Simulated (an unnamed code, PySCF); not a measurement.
Wanted: the gas-phase enthalpy of formation of C1=C[SiH2][SiH2]C=C1 at 298 K. Reaction (SMILES): C1=C[SiH2][SiH2]C=C1 [1,2-dihydrodisiline] + 4 C (CH4) + 2 [SiH4] (SiH4) -> 2 C=C (C2H4) + CC (C2H6) [ethane] + 2 C[SiH3] + [SiH3][SiH3]; bond separation energy.

Geometries: B3LYP-D3(BJ)/def2-TZVP minima from the unnamed code, one conformer each, not searched for the lowest. Correlated levels leave the core frozen unless marked. UHF or UKS for open shells. Spin-orbit coupling is left out. Non-relativistic. CBS(X,Y): correlation extrapolated as X^-3; Hartree-Fock from the larger set. The bracket is a focal-point correction in the basis named. Unstable Hartree-Fock reference: C1=C[SiH2][SiH2]C=C1. Thermal terms are rigid-rotor harmonic-oscillator values from B3LYP-D3(BJ) frequencies (unnamed code or PySCF) at 298.15 K and 1 atm. 1 Eh = 627.5095 kcal/mol. PBE is always shown; the other two functionals were drawn at random. The atomisation route leaves out scalar relativity and anharmonic zero-point terms, the atoms' spin-orbit terms, and in the frozen-core level the core correlation. Atomic data: G2/97 table in ASE, which holds older values for B and Si.

Tabulated enthalpies of formation of the partners: C (CH4) -17.8 kcal/mol, ATcT 1.112; C=C (C2H4) 12.6 kcal/mol, ATcT 1.112; CC (C2H6) -20.0 kcal/mol, ATcT 1.112; C[SiH3] -7.0 kcal/mol, G2/97 table; [SiH3][SiH3] 19.1 kcal/mol, G2/97 table; [SiH4] (SiH4) 8.2 kcal/mol, G2/97 table. G2/97 and CRC values are older and not checked against later work.

| level | computed ΔH of the reaction (kcal/mol) | ΔHf by atomisation and measured atoms (kcal/mol) |
|---|---|---|
| PBE/def2-TZVPD (unnamed code) | 12.4 | 36.7 |
| r2SCAN-D4/def2-TZVPD (unnamed code + dftd4) | 13.7 | 47.4 |
| wB97M-V/def2-TZVPD (unnamed code) | 9.9 | 52.2 |
| RI-MP2/CBS(cc-pV(T+d)Z,cc-pV(Q+d)Z)+[CCSD(T)-MP2]/cc-pV(T+d)Z (unnamed code) | 11.7 | 52.6 |

### Question
Derive ΔHf from the reaction at each level, and compare how far the levels part by the two routes.

### Answer

The partners sum to 65.1 kcal/mol (products minus other reactants), so ΔHf = (65.1 - ΔH):
- PBE/def2-TZVPD: 52.7
- r2SCAN-D4/def2-TZVPD: 51.4
- wB97M-V/def2-TZVPD: 55.2
- RI-MP2/CBS(cc-pV(T+d)Z,cc-pV(Q+d)Z)+[CCSD(T)-MP2]/cc-pV(T+d)Z: 53.4
All levels span 3.8 kcal/mol by the reaction and 15.9 by atomisation; without PBE they span 3.8 and 5.2. The target has no sound value in the tables used.
